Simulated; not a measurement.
C2H6N2S can be A, `NC/N=C/S`, or B, `CSC(=N)N`.

Calculated with an electronic-structure code (gas phase, PBE0-D4/def2-TZVP geometries, no zero-point term in ΔE). CCSD(T)/CBS is the MP2 limit (def2-TZVPP, def2-QZVPP) plus CCSD(T) − MP2 in def2-TZVPP, frozen cores. DFT in def2-TZVPP. B3LYP here is the variant with VWN-RPA as its local correlation; programs differ in this. One conformer a species, not always the lowest.

(1) Which isomer does CCSD(T)/CBS put lower? Give the gap. (Estimate.)

(2) Give E(B) − E(A) in kcal/mol with ωB97M-V, CCSD(T)/def2-TZVPP, PBE-D4, CCSD/def2-TZVPP, B3LYP, r2SCAN-D4, B2PLYP. (An estimate is asked.)

Largest T1 diagnostic: 0.013.

Results:

(1) The calculation gave: B, by 14.6 kcal/mol.

(2) The calculation gave: ωB97M-V -15.6, CCSD(T)/def2-TZVPP -13.6, PBE-D4 -16.3, CCSD/def2-TZVPP -13.1, B3LYP -14.2, r2SCAN-D4 -17.3, B2PLYP -14.7. None reverses the order clearly.

In def2-TZVPP, CCSD(T) changes the Hartree–Fock value by −0.9 kcal/mol (the triples alone add −0.5 kcal/mol) and MP2 changes it by −2.6 kcal/mol. The D4 term adds −1.1 kcal/mol with B3LYP and −0.5 kcal/mol with PBE0; it sums over pairs of atoms, weighted by their polarisabilities, and B3LYP, whose exchange is more repulsive, gets the larger term.

Wall times of runs on species here (11 atoms): PBE-D4/def2-TZVPP single point (2 runs), 1.8 to 2.3 s each; B97M-V/def2-TZVPP single point, 5.5 s; MP2/def2-QZVPP single point (2 runs), 16 to 21 s each; PBE0-D4/def2-TZVP vibrational analysis, 2.1 min. They ran on 4 threads of Arm Neoverse V1 or Arm Neoverse V2 (where recorded). Some hosts were shared with other jobs. The program was a development build.
